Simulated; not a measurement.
# B3LYP/def2-TZVPPD run of HBS (hydrogen boron sulfide)

Aim: the vertical singlet–triplet gap of HBS (hydrogen boron sulfide) at B3LYP/def2-TZVPPD, from 2 runs. 

The calculation is run with an electronic-structure code.

56 further runs of the same task are left out: 3 that didn't finish, 53 set aside as unsound or not needed.

## Step 1: The system as given

The species is HBS (3 atoms), meant as a singlet with charge 0. SMILES: `B=S`. The coordinates come from a PBE0-D4/def2-TZVP relaxation.

Bond lengths: B1–S2 1.598 Å, B1–H3 1.175 Å. Angles: S2–B1–H3 180.0°.

## Step 2: A single-point energy at B3LYP/def2-TZVPPD

File input.yaml:

```yaml
crystal:
  periodic: [false, false, false]
  atoms:
    - symbol: B
      position_ang: [-0.038660, -0.014560, 0.134750]
    - symbol: S
      position_ang: [0.399170, 0.147640, -1.393290]
    - symbol: H
      position_ang: [-0.360510, -0.133080, 1.258530]
basis:
  gaussian: {orbitals: def2-TZVPPD.json}
output: {orbitals: {seedname: orbitals}}
hamiltonian: {xc: {name: B3LYP}}
accuracy: high
```

The basis set def2-TZVPPD is read from a file made from the Basis Set Exchange's data (not shown).

The run is started by

```
dft run input.yaml --threads 1 --pin off --max-ram 3480MiB --events-out events.jsonl --progress --plain --runs-dir runs
```

Standard output:

```text
Warning: RAYON_NUM_THREADS=1 ignored (pool sized by the plan → 1); use --threads N
Functional definition: B3LYP
  name "B3LYP"
  parameter a0 = 0.2
  parameter ax = 0.72
  parameter ac = 0.81
  exchange = (1 - a0 - ax)*slater_x + ax*b88_x + a0*exact_x
  correlation = (1 - ac)*vwn_rpa_c + ac*lyp_c
1398 factors; integrals over basis functions are off by at most 4.0e-9 eV
mean field evaluation 1: about -11527.9131 eV, gradient 2.3e1 eV
mean field evaluation 2: about -11527.3911 eV, gradient 2.6e1 eV
mean field evaluation 4: about -11529.3146 eV, gradient 1.1e0 eV
mean field evaluation 8: about -11529.3163 eV, gradient 2.5e-3 eV
mean field evaluation 16: about -11529.3163 eV, gradient 3.7e-7 eV
mean field -11529.31626937 eV, -423.6945580482 hartree, gradient 3.9e-8 eV, S^2 0.000000; 0 other end points of the search recorded, 0 dependent functions left out
reference -11529.31630142 eV, -423.6945592258 hartree; 11, 11 occupied and 94, 94 virtual orbitals, 1398 factors
Total energy: -11529.31630142 eV, -423.6945592258 hartree
```

Run time: 4.5 s. Hardware: 1 thread of Arm Neoverse V1, shared host; peak memory 0.21 GiB.

## Step 3: The triplet, same level

File run.yaml:

```yaml
crystal:
  periodic: [false, false, false]
  atoms:
    - {symbol: B, position_ang: [-0.038660, -0.014560, 0.134750]}
    - {symbol: S, position_ang: [0.399170, 0.147640, -1.393290]}
    - {symbol: H, position_ang: [-0.360510, -0.133080, 1.258530]}
basis:
  gaussian:
    orbitals: def2-TZVPPD.json
magnetization:
  spin_polarized: true
  initial_magnetization: 2
hamiltonian:
  xc: {name: B3LYP}
accuracy: high
output: {orbitals: {seedname: orbitals}}
```

The basis set def2-TZVPPD is read from a file made from the Basis Set Exchange's data (not shown).

The run is started by

```
dft run run.yaml --threads 1 --pin off --max-ram 3480MiB --events-out events.jsonl --progress --plain --runs-dir runs
```

Standard output:

```text
Warning: RAYON_NUM_THREADS=1 ignored (pool sized by the plan → 1); use --threads N
Functional definition: B3LYP
  name "B3LYP"
  parameter a0 = 0.2
  parameter ax = 0.72
  parameter ac = 0.81
  exchange = (1 - a0 - ax)*slater_x + ax*b88_x + a0*exact_x
  correlation = (1 - ac)*vwn_rpa_c + ac*lyp_c
1398 factors; integrals over basis functions are off by at most 4.0e-9 eV
mean field evaluation 1: about -11522.2621 eV, gradient 1.8e1 eV
mean field evaluation 2: about -11521.8422 eV, gradient 2.0e1 eV
mean field evaluation 4: about -11524.2918 eV, gradient 6.6e-1 eV
mean field evaluation 8: about -11524.3168 eV, gradient 5.5e-2 eV
mean field evaluation 16: about -11524.3168 eV, gradient 6.4e-3 eV
mean field evaluation 32: about -11524.7749 eV, gradient 5.3e-1 eV
mean field evaluation 64: about -11524.7768 eV, gradient 5.8e-4 eV
mean field evaluation 96: about -11524.7768 eV, gradient 1.0e-6 eV
mean field -11524.77682183 eV, -423.5277364281 hartree, gradient 1.8e-8 eV, S^2 2.007958; 4 other end points of the search recorded, 0 dependent functions left out
reference -11524.77685368 eV, -423.5277375984 hartree; 12, 10 occupied and 93, 95 virtual orbitals, 1398 factors
Total energy: -11524.77685368 eV, -423.5277375984 hartree
```

Run time: 2.5 min. Hardware: 1 thread of Arm Neoverse V1, shared host; peak memory 0.34 GiB.

## Step 4: Summary of results

Level: B3LYP/def2-TZVPPD.

| quantity | value |
| --- | --- |
| singlet: total energy | -423.69456 Eh |
| singlet: HOMO energy | -8.28 eV |
| singlet: LUMO energy | -1.46 eV |
| singlet: HOMO–LUMO gap | 6.82 eV |
| triplet: total energy | -423.52774 Eh |
| triplet: HOMO energy (highest over α and β) | -3.92 eV |
| triplet: ⟨S²⟩ | 2.008 |
| vertical energy of the triplet above the singlet | 4.539 eV |

At this shape the triplet lies 4.54 eV (438 kJ/mol) above the singlet.
